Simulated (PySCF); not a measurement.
[Cu(dimethyldithiocarbamate)2], C6H12CuN2S4 (doublet state).
Bonds: C1–N2, N2–C3, N2–C4, C4–S5, S5–Cu6, Cu6–S7, S7–C8, C8–S9 (double), C8–N10, N10–C11, N10–C12, Cu6–S13, C4–S13 (double), Cu6–S9. Hydrogens: H14, H15, H16 on C1; H17, H18, H19 on C3; H20, H21, H22 on C11; H23, H24, H25 on C12.

Theory: PBE0-D3(BJ)/def2-SVP geometry optimisation, gas phase (PySCF).

(1) List the bond lengths, angles and torsions at this level.

## Answers

(1) 
| bond | length (pm) | order |
| --- | --- | --- |
| C1–N2 | 144.6 | single |
| N2–C3 | 145.0 | single |
| N2–C4, C8–N10 | 133.7 | single |
| C4–S5, S7–C8 | 171.8 | single |
| S5–Cu6, Cu6–S7 | 233.8 | single |
| N10–C11 | 144.9 | single |
| N10–C12 | 144.6 | single |
| C4=S13, C8=S9 | 171.7 | double |
| Cu6–S9, Cu6–S13 | 235.1 | single |
| C1–H14, C1–H15, C1–H16 | 110.0 | single |
| C3–H17, C3–H18, C3–H19 | 110.0 | single |
| C11–H20, C11–H21, C11–H22 | 110.0 | single |
| C12–H23, C12–H24, C12–H25 | 110.0 | single |

Bonds in one row agree within 1 pm and their mean is given. Orders are formal, as drawn. A selection of angles:
| angle | degrees |
| --- | --- |
| N2–C1–H14 | 109.4 |
| N2–C1–H15 | 110.6 |
| H14–C1–H15 | 108.9 |
| C1–N2–C3 | 117.4 |
| C1–N2–C4 | 122.6 |
| C3–N2–C4 | 120.0 |
| N2–C3–H17 | 110.9 |
| N2–C3–H19 | 108.9 |
| H17–C3–H18 | 107.7 |
| H17–C3–H19 | 109.3 |
| N2–C4–S5 | 123.0 |
| N2–C4–S13 | 120.7 |
| S5–C4–S13 | 116.3 |
| C4–S5–Cu6 | 83.5 |
| S5–Cu6–S7 | 179.0 |
| S5–Cu6–S13 | 77.0 |
| S5–Cu6–S9 | 103.2 |
| S9–Cu6–S13 | 178.6 |
| S7–C8–N10 | 121.2 |
| S9–C8–N10 | 122.8 |
| Cu6–S9–C8 | 83.4 |
| C8–N10–C11 | 120.8 |
| C8–N10–C12 | 122.5 |
| C11–N10–C12 | 116.6 |
| N10–C11–H20 | 108.9 |
| N10–C11–H22 | 111.4 |
| H20–C11–H21 | 109.3 |
| H21–C11–H22 | 108.2 |
| N10–C12–H23 | 110.3 |
| H23–C12–H24 | 108.6 |

Torsions: C1–N2–C4–S5 -1° (synperiplanar); N2–C4–S5–Cu6 177° (antiperiplanar); Cu6–S7–C8–S9 0° (synperiplanar); S7–C8–S9–Cu6 0° (synperiplanar); S7–C8–N10–C11 1° (synperiplanar); S5–Cu6–S13–C4 -2° (synperiplanar); N2–C4–S13–Cu6 -177° (antiperiplanar); S5–Cu6–S9–C8 179° (antiperiplanar). The mirror-image conformer, all signs reversed, is as good.

N2 (nitrogen bonded to 3 C) is planar (angles 122.6°, 120.0° and 117.4°, sum 360.0°, 0.01 Å off the plane of its three neighbours). C4 (carbon bonded to N and 2 S) is planar (angles 123.0°, 120.7° and 116.3°, sum 360.0°, 0.00 Å off the plane of its three neighbours). Cu6 (copper bonded to 4 S) has angles from 76.8° to 179.0°. The 6 C–N bonds span 1.336 Å (N2–C4, drawn single) to 1.450 Å (N2–C3, drawn single), a spread of 0.114 Å. All 4 C–S bonds measure 1.716 to 1.719 Å. Of the pairs four or more bonds apart, S9···H25 is among the closest relative to their van der Waals radii: 2.46 Å, 82 % of the sum of Bondi's values.

Stationary, but not proved a minimum. ⟨S²⟩ = 0.754 (exact for a doublet: 0.75).

For an open-shell metal species like this, the optimisation's SCF solution wasn't tested for stability and no frequencies at its level were run, so a lower state or another shape may exist.

Timing: the PBE0-D3(BJ)/def2-SVP geometry optimisation behind this (25 atoms in its input) took 29 min (wall time) on one thread (processor not recorded).
